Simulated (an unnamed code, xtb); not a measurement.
## Two structures of C2F2O−

Structure I is the doublet with the links of `[O-][C]=C(F)F` and structure II is a doublet given by its coordinates. Both are isolated ions in the gas phase, relaxed with BLYP-D3(BJ)/def2-SVPD.

I (Å):

```xyz
5

C    -0.4295   -0.1427   -1.0431
C    -0.3099   -0.8246    0.1077
F    -1.3853   -1.4396    0.7683
F     0.8553   -1.5205    0.5770
O     0.2663    0.4274   -1.9228
```

II (Å):

```yaml
atoms:
  - { symbol: C, position_ang: [0.1636, -0.5314, -0.0320] }
  - { symbol: C, position_ang: [-0.3551, 0.0108, -1.2764] }
  - { symbol: F, position_ang: [-0.1332, 0.2333, 1.2056] }
  - { symbol: F, position_ang: [-1.0619, 1.2135, -0.9841] }
  - { symbol: O, position_ang: [0.8242, -1.5508, 0.1420] }
```

Close contacts (Å): C1–C2 1.45, C1–F3 1.48, C1–O5 1.23, C2–F4 1.43.

Problem. Estimate which is lower in electronic energy at CCSD(T)/def2-SVPD, and by roughly how much.

Solution. The CCSD(T)/def2-SVPD calculation puts structure II lower, by 0.240 eV.

How the difference moves with the method:

```
                level               geometry  E(II) − E(I) (eV)  departure from the last row (eV)  job, with rough time for the two
             GFN2-xTB               GFN2-xTB              +0.189                            +0.429                      optimisation
            HF/STO-3G               GFN2-xTB              −0.090                            +0.150              single point, 0.24 s
  r2SCAN-D4/def2-SVPD               GFN2-xTB              −0.263                            −0.023               single point, 5.2 s
BLYP-D3(BJ)/def2-SVPD  BLYP-D3(BJ)/def2-SVPD              −0.179                            +0.061                optimisation, 69 s
         HF/def2-SVPD  BLYP-D3(BJ)/def2-SVPD              −0.398                            −0.158           part of the CCSD(T) run
        MP2/def2-SVPD  BLYP-D3(BJ)/def2-SVPD              −0.220                            +0.020           part of the CCSD(T) run
    CCSD(T)/def2-SVPD  BLYP-D3(BJ)/def2-SVPD              −0.240                                               single point, 1.8 min
```

GFN2-xTB puts the two in the other order. The largest departure from CCSD(T)/def2-SVPD is that of GFN2-xTB, 0.429 eV. MP2 in a larger basis moves the difference by −0.063 eV, a step that isn't added because spin contamination makes open-shell MP2 unreliable in this search.

With harmonic frequencies from BLYP-D3(BJ)/def2-SVPD (ideal gas, rigid rotor, one conformer each, 298.15 K, 1 atm): the zero-point term adds −0.007 eV; ΔH is −0.250 and ΔG −0.245 eV.

Open shells are spin-unrestricted, with notable spin contamination under HF/STO-3G, HF/def2-SVPD, MP2/def2-SVPD, CCSD(T)/def2-SVPD. The correlated steps freeze 5 core orbitals. Mirror images aren't counted in ΔG. Run with the unnamed code, xtb 6.7.1; the last row on 2 threads of Arm Neoverse V1 on a shared host.
